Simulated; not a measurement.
Program: an electronic-structure code.

Input:

```yaml
crystal:
  periodic: [false, false, false]
  atoms:
    - { symbol: "N", position_ang: [-0.831401, 0.776358, -1.301511] }
    - { symbol: Al, position_ang: [0.269491, 0.819264, 0.046841] }
    - { symbol: "N", position_ang: [0.423546, -0.990795, 0.866877] }
    - { symbol: H, position_ang: [-1.354443, -0.009057, -1.68191] }
    - { symbol: H, position_ang: [-1.05277, 1.60504, -1.853428] }
    - { symbol: H, position_ang: [1.158136, 1.858478, 0.790132] }
    - { symbol: H, position_ang: [1.4004, -1.306215, 0.946112] }
    - { symbol: H, position_ang: [-0.073155, -1.732921, 0.356967] }
    - { symbol: H, position_ang: [0.060206, -1.020151, 1.829919] }
total_charge: 1
basis:
  gaussian: { orbitals: def2-SVP }
hamiltonian:
  xc: r2scan
neb:
  order_check: false
  images: 7
  f_tol: 0.03
  max_iterations: 8
  spring: 0.1
  final_atoms:
    - { symbol: "N", position_ang: [-0.831401, 0.776358, -1.301511] }
    - { symbol: Al, position_ang: [0.269491, 0.819264, 0.046841] }
    - { symbol: "N", position_ang: [0.423546, -0.990795, 0.866877] }
    - { symbol: H, position_ang: [-1.354443, -0.009057, -1.68191] }
    - { symbol: H, position_ang: [-1.05277, 1.60504, -1.853428] }
    - { symbol: H, position_ang: [1.158136, 1.858478, 0.790132] }
    - { symbol: H, position_ang: [1.4004, -1.306215, 0.946112] }
    - { symbol: H, position_ang: [-0.073155, -1.732921, 0.356967] }
    - { symbol: H, position_ang: [0.060206, -1.020151, 1.829919] }
  initial_path: idpp
```

Launched with:

```bash
$ dft run input.yaml --threads 2 --pin off --max-ram 3072MiB --backend cpu --events-out ev --progress --plain --runs-dir out
```

Question: What happens when this is run?

Answer: The program refused the input.

```
Error: invalid value for `neb.final_atoms`: is identical to crystal.atoms — the two endpoints must differ for a path to exist
```

The r2SCAN/def2-SVP path search behind this (9 atoms in its input) lasted 0.02 s of wall time on 2 threads of Arm Neoverse V2. The host was shared, so the time is rough. The program was a development build.
